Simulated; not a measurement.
Program: an electronic-structure code.

The input (input.yaml):

```yaml
crystal:
  periodic: [false, false, false]
  atoms:
    - { symbol: C, position_ang: [-0.560117, 1.400084, 0.000863] }
    - { symbol: O, position_ang: [-0.775861, 0.188955, 0.775016] }
    - { symbol: C, position_ang: [0.336772, -0.792172, 0.621031] }
    - { symbol: "N", position_ang: [0.514701, -1.374566, -0.669839] }
    - { symbol: H, position_ang: [-0.511225, 1.197394, -1.088458] }
    - { symbol: H, position_ang: [-1.421198, 2.0533, 0.202625] }
    - { symbol: H, position_ang: [0.372338, 1.92264, 0.304377] }
    - { symbol: H, position_ang: [0.065839, -1.563095, 1.356939] }
    - { symbol: H, position_ang: [1.282991, -0.30111, 0.923681] }
    - { symbol: H, position_ang: [-0.243282, -1.95194, -1.026214] }
    - { symbol: H, position_ang: [1.004441, -0.83629, -1.379621] }
magnetization:
  spin_polarized: true
  initial_magnetization: 1
basis:
  gaussian: { orbitals: "6-31G" }
hamiltonian:
  xc: pbe
neb:
  order_check: false
  images: 1
  f_tol: 0.03
  max_iterations: 8
  initial_path: idpp
  climbing: true
  final_atoms:
    - { symbol: C, position_ang: [-0.62852887, 1.36734928, -0.09162456] }
    - { symbol: O, position_ang: [-0.94741975, 0.11295344, 0.56951023] }
    - { symbol: C, position_ang: [0.2272692, -0.8001624, 0.65746364] }
    - { symbol: "N", position_ang: [0.74169158, -1.31467875, -0.57016] }
    - { symbol: H, position_ang: [-1.55009294, 1.96676586, -0.07819873] }
    - { symbol: H, position_ang: [0.17380936, 1.92173295, 0.44128304] }
    - { symbol: H, position_ang: [-0.31297095, 1.21762362, -1.14423397] }
    - { symbol: H, position_ang: [-0.16260408, -1.61611511, 1.28311329] }
    - { symbol: H, position_ang: [1.04285878, -0.27466605, 1.19313335] }
    - { symbol: H, position_ang: [0.12785937, -1.91563517, -1.11493027] }
    - { symbol: H, position_ang: [1.3535273, -0.72196766, -1.12495602] }
```

Launched with:

```bash
$ dft run input.yaml --threads 1 --pin off --max-ram 2048MiB --backend cpu --events-out ev --progress --plain --runs-dir out
```

What does the program answer?

The program refused the input.

```
Error: a molecule whose nuclei and cores have a total charge of 34 cannot have a net charge of 0 together with 1 unpaired electrons
```

Timing: the PBE/6-31G path search behind this (11 atoms in its input) lasted 0.03 s of wall time on one thread of Arm Neoverse V2. The host was shared with other jobs. The program was a development build.
